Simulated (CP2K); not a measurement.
# IPEA1-xTB run of CH6AlN (SMILES N[CH2][AlH2])

Aim: the energy change on altering one bond length of CH6AlN at IPEA1-xTB, from 2 runs. 

The calculation is run with CP2K 2026.2.

3 further runs of the same task are left out: 3 set aside as unsound or not needed.

### 1 The molecule

The species is CH6AlN (9 atoms), meant as a singlet with charge 0. SMILES: `N[CH2][AlH2]`. The shape comes from a force field and isn't a relaxed structure. This is one conformer, not always the lowest.

Bond lengths: N1–C2 1.395 Å, C2–Al3 1.988 Å, N1–H4 1.003 Å, N1–H5 1.088 Å, C2–H6 1.127 Å, C2–H7 1.125 Å, Al3–H8 1.605 Å, Al3–H9 1.661 Å. Some angles: N1–C2–Al3 108.8°, N1–C2–H6 110.4°, N1–C2–H7 111.0°, Al3–C2–H6 109.0°, Al3–C2–H7 109.8°, C2–N1–H4 109.8°, C2–N1–H5 109.7°, C2–Al3–H8 116.5°, C2–Al3–H9 116.9°, H6–C2–H7 107.8°.

### 2 Energy and gradient at IPEA1-xTB

The input, job.inp:

```
&GLOBAL
    PROJECT_NAME job
    RUN_TYPE ENERGY_FORCE
    PRINT_LEVEL MEDIUM
&END

&FORCE_EVAL
    METHOD Quickstep
    &DFT
        CHARGE 0
        MULTIPLICITY 1
        &QS
            METHOD XTB
            EPS_DEFAULT 1.0E-10
            &XTB
                GFN_TYPE TBLITE
                &TBLITE
                    METHOD IPEA1
                &END
                CHECK_ATOMIC_CHARGES F
            &END
        &END
        &POISSON
            PERIODIC NONE
            POISSON_SOLVER ANALYTIC
        &END
        &SCF
            SCF_GUESS ATOMIC
            EPS_SCF 1.0E-07
            MAX_SCF 150
            ADDED_MOS 8
            &DIAGONALIZATION
                ALGORITHM STANDARD
            &END
            &MIXING
                METHOD DIRECT_P_MIXING
                ALPHA 0.4
            &END
            &SMEAR ON
                METHOD FERMI_DIRAC
                ELECTRONIC_TEMPERATURE [K] 300
            &END
        &END
        &PRINT
            &MOMENTS
                PERIODIC F
                REFERENCE COM
                MAX_MOMENT 1
            &END
            &MO ON
                ENERGIES T
                OCCUPATION_NUMBERS T
                NDIGITS 6
                &EACH
                    QS_SCF 0
                &END
                ADD_LAST NUMERIC
            &END
            &HIRSHFELD OFF
            &END
        &END
    &END
    &SUBSYS
        &CELL
            ABC [angstrom] 10.3 12 12.2
            PERIODIC NONE
        &END
        &COORD
            N     -0.954600     0.717100    -0.767400
            C      0.302900     0.390200    -0.258400
            Al     0.081400    -0.988600     1.156900
            H     -1.296300    -0.033400    -1.339200
            H     -0.863000     1.541600    -1.471700
            H      0.795000     1.300000     0.189600
            H      0.976900    -0.001300    -1.069000
            H      0.647400    -2.452700     0.824300
            H      0.398800    -0.519100     2.717800
        &END
        &TOPOLOGY
            &CENTER_COORDINATES
            &END
        &END
    &END
    &PRINT
        &FORCES ON
        &END
    &END
&END
```

Started as:

```console
$ OMP_NUM_THREADS=1 cp2k.psmp job.inp > job.out
```

What it wrote:

```text
CP2K| version string:                                       CP2K version 2026.2
[...]
 GLOBAL| Method name                                                        CP2K
[...]
 GLOBAL| Run type                                                   ENERGY_FORCE
[...]
                             - Atoms:                                          9
[...]
                             - Spherical basis functions:                     31
[...]
 Number of electrons:                                                         18
[...]
  *** SCF run converged in    17 steps ***
[...]
  Fermi energy:                                                -0.27802034238859
[...]
 TB_DIPOLE| Moment [Debye]         -0.43897799       0.47524651      -1.48346379
 TB_DIPOLE| Derivative [a.u.]       0.00000000       0.00000000       0.00000000
[...]
 ENERGY| Total FORCE_EVAL ( QS ) energy [hartree]            -10.817338876825348
 FORCES| Atomic forces [hartree/bohr]
 FORCES|   Atom     x               y               z               |f|
 FORCES|      1 -4.63124365E-02  7.76804329E-02 -4.70225567E-02   1.01932391E-01
 FORCES|      2  5.87118388E-02 -2.34615835E-02  3.52742690E-02   7.24002760E-02
 FORCES|      3  3.50727534E-02 -3.74935341E-04  1.76204886E-02   3.92520092E-02
 FORCES|      4 -9.08654443E-03 -1.73045461E-02 -1.19214208E-02   2.28939486E-02
 FORCES|      5 -6.45060913E-03 -3.50854295E-02  2.95613114E-02   4.63299995E-02
 FORCES|      6 -7.13141214E-03 -1.13110564E-02 -1.25055364E-02   1.83080713E-02
 FORCES|      7  7.60036105E-04  1.04085660E-02  2.93576641E-03   1.08413388E-02
 FORCES|      8 -1.32323271E-02  1.04326065E-02  6.86224978E-03   1.81940713E-02
 FORCES|      9 -1.23312990E-02 -1.09840546E-02 -2.08045713E-02   2.65620138E-02
 FORCES| Sum    -7.63278329E-17  1.21430643E-17  1.80411242E-16
 FORCES| Total atomic force                                       1.96269224E-16
[...]
```

It took 0.84 s on 1 thread of Intel Xeon 6975P-C (Granite Rapids), shared host; peak memory 0.19 GiB.

### 3 The distorted shape

The input, mol.inp:

```
&GLOBAL
   PROJECT mol
   RUN_TYPE ENERGY_FORCE
   PRINT_LEVEL MEDIUM
&END GLOBAL
&FORCE_EVAL
   METHOD QUICKSTEP
   &DFT
      &QS
         METHOD XTB
         EPS_DEFAULT 1.0E-10
         &XTB
            GFN_TYPE TBLITE
            &TBLITE
               METHOD IPEA1
            &END TBLITE
            CHECK_ATOMIC_CHARGES F
         &END XTB
      &END QS
      &POISSON
         PERIODIC NONE
         POISSON_SOLVER ANALYTIC
      &END POISSON
      &SCF
         SCF_GUESS ATOMIC
         EPS_SCF 1.0E-07
         MAX_SCF 150
         ADDED_MOS 8
         &DIAGONALIZATION
            ALGORITHM STANDARD
         &END DIAGONALIZATION
         &MIXING
            METHOD DIRECT_P_MIXING
            ALPHA 0.4
         &END MIXING
         &SMEAR ON
            METHOD FERMI_DIRAC
            ELECTRONIC_TEMPERATURE [K] 300
         &END SMEAR
      &END SCF
      &PRINT
         &MOMENTS
            PERIODIC F
            REFERENCE COM
            MAX_MOMENT 1
         &END MOMENTS
         &MO ON
            ENERGIES T
            OCCUPATION_NUMBERS T
            NDIGITS 6
            &EACH
               QS_SCF 0
            &END EACH
            ADD_LAST NUMERIC
         &END MO
         &HIRSHFELD OFF
         &END HIRSHFELD
      &END PRINT
   &END DFT
   &SUBSYS
      &CELL
         ABC 10.3 12.8 13
         PERIODIC NONE
      &END CELL
      &COORD
         N     -0.821704     1.544356    -1.616555
         C      0.435796     1.217456    -1.107555
         Al     0.081400    -0.988600     1.156900
         H     -1.163404     0.793856    -2.188355
         H     -0.730104     2.368856    -2.320855
         H      0.927896     2.127256    -0.659555
         H      1.109796     0.825956    -1.918155
         H      0.647400    -2.452700     0.824300
         H      0.398800    -0.519100     2.717800
      &END COORD
      &TOPOLOGY
         &CENTER_COORDINATES
         &END CENTER_COORDINATES
      &END TOPOLOGY
   &END SUBSYS
   &PRINT
      &FORCES ON
      &END FORCES
   &END PRINT
&END FORCE_EVAL
```

Started as:

```console
$ OMP_NUM_THREADS=1 cp2k.psmp mol.inp > mol.out
```

What it wrote:

```text
CP2K| version string:                                       CP2K version 2026.2
[...]
 GLOBAL| Method name                                                        CP2K
[...]
 GLOBAL| Run type                                                   ENERGY_FORCE
[...]
                             - Atoms:                                          9
[...]
                             - Spherical basis functions:                     31
[...]
 Number of electrons:                                                         18
[...]
  *** SCF run converged in    20 steps ***
[...]
  Fermi energy:                                                -0.32762097505705
[...]
 TB_DIPOLE| Moment [Debye]         -0.42654092       0.29083724      -1.25694895
 TB_DIPOLE| Derivative [a.u.]       0.00000000       0.00000000       0.00000000
[...]
 ENERGY| Total FORCE_EVAL ( QS ) energy [hartree]            -10.717521754377129
 FORCES| Atomic forces [hartree/bohr]
 FORCES|   Atom     x               y               z               |f|
 FORCES|      1 -1.38320549E-02  5.20317449E-02 -3.14522268E-02   6.23527930E-02
 FORCES|      2  4.29275954E-02 -9.57427673E-03  2.59164815E-02   5.10500659E-02
 FORCES|      3  2.26480232E-02  2.40310303E-02 -1.05812796E-02   3.46754503E-02
 FORCES|      4 -1.04580640E-02 -1.73286467E-02 -1.05505293E-02   2.28246965E-02
 FORCES|      5 -6.85072941E-03 -2.94526322E-02  3.37882434E-02   4.53435269E-02
 FORCES|      6 -1.18329885E-02 -2.31915718E-02 -6.15004662E-03   2.67524147E-02
 FORCES|      7 -6.21928294E-03 -1.56685561E-03  1.73918040E-02   1.85367032E-02
 FORCES|      8 -8.11097695E-03  9.69605937E-03  8.67402875E-04   1.26709866E-02
 FORCES|      9 -8.27152194E-03 -4.64485148E-03 -1.92298494E-02   2.14424772E-02
 FORCES| Sum     3.12250226E-17  1.12757026E-16 -1.63064007E-16
 FORCES| Total atomic force                                       2.00696336E-16
[...]
```

Wall time 0.84 s (1 thread of Intel Xeon 6975P-C (Granite Rapids), shared host); peak memory 0.19 GiB.

### 4 Results

Level: IPEA1-xTB.

| quantity | value |
| --- | --- |
| first shape: total energy | -10.81734 Eh |
| first shape: dipole moment (from atomic charges alone) | 1.62 D |
| first shape: HOMO energy | -10.31 eV |
| first shape: LUMO energy | -6.67 eV |
| first shape: HOMO–LUMO gap | 3.64 eV |
| first shape: largest force on an atom | 5.242 eV/Å |
| distorted shape: total energy | -10.71752 Eh |
| distorted shape: dipole moment (from atomic charges alone) | 1.36 D |
| distorted shape: HOMO energy | -9.69 eV |
| distorted shape: LUMO energy | -8.14 eV |
| distorted shape: HOMO–LUMO gap | 1.56 eV |
| distorted shape: largest force on an atom | 3.206 eV/Å |
| energy change with the C2–Al3 bond stretched from 1.988 to 3.181 Å | 2.716 eV |

In words: With the C2–Al3 bond stretched from 1.988 to 3.181 Å the energy rises by 2.72 eV (63 kcal/mol). The first shape isn't relaxed at this level, so the change isn't measured from a minimum. The largest force (first shape) is 5.24 eV/Å: the shape isn't a stationary point for this species at this level. The dipole (first shape) comes from point charges on the atoms alone, without atomic dipoles, so it is partial. The dipole (distorted shape) comes from point charges on the atoms alone, without atomic dipoles, so it is partial.
